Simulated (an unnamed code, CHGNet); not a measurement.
**Cohesive energy of wurtzite BeO: levels of theory against measurement**

Reference value: 6.19 ± 0.03 eV/atom (worked out here from tabulated enthalpies at 298 K, copied from a table, unchecked, brought to a static lattice with a Debye model, atoms in their spin–orbit ground levels; inputs from the CRC Handbook).

What do CHGNet 0.3.0, LDA, PBE, PBE0, Hartree–Fock give, and how far is each from the reference?


```
level (code)           value (eV/atom)  cell (Å³/atom)  error (eV/atom)
---------------------  ---------------  --------------  ---------------
CHGNet 0.3.0                      5.86            7.00            -0.33
LDA (unnamed code)                      7.11            6.65            +0.92
PBE (unnamed code)                      6.16            7.01            -0.03
PBE0 (unnamed code)                     6.07            6.81            -0.12
Hartree–Fock (unnamed code)             4.72            6.78            -1.47
```

Leaving aside CHGNet 0.3.0 (doubt noted below): Once the reference is moved by up to 0.20 eV/atom (a margin picked here for doubts on the reference and the settings) and values within 0.03 eV/atom count as equal, the nearest can be PBE (-0.03 eV/atom) or PBE0 (-0.12 eV/atom). Among them Hartree–Fock (-1.47 eV/atom) misses by most. Within 0.5 eV/atom: PBE, PBE0.

Free atoms are spin-polarised, in the lowest state found; at levels without +SOC their spin–orbit coupling is left out.  CHGNet 0.3.0: free atoms can lie outside what these potentials were trained on. CHGNet 0.3.0: the energies of CHGNet 0.3.0 can hold anion corrections fitted to measured formation enthalpies. Each level is taken at its own relaxed cell. Cutoffs and k meshes differ between the levels. The unnamed code's density-functional and Hartree–Fock values are scalar-relativistic unless marked +SOC, with PAW data made under PBE.

Machine-learned potentials (CHGNet 0.3.0) are trained on DFT data: a solid inside that data is no test of them.

Differences are worked out from the printed values.

The unnamed code is an electronic-structure program.
